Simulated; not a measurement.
Task: Name a neutral molecule of C, F, O with HOMO energy (PBE0/def2-TZVPP) between -9.95 and -9.65 eV and HOMO energy (PBE/def2-TZVPP) between -7.95 and -7.65 eV (PBE0-D4/def2-TZVP geometry).

Result: `O=C(F)C(=O)F` (-9.68 eV, -7.89 eV). Other molecules can fit too; these were computed, each in one conformer that needn't be the lowest.

Wall time of a run on this molecule: PBE0-D4/def2-TZVP vibrational analysis, 36 s. It ran on one NVIDIA H100 GPU, with 2 threads of AMD EPYC 7R13. Shared host and GPU; development build.
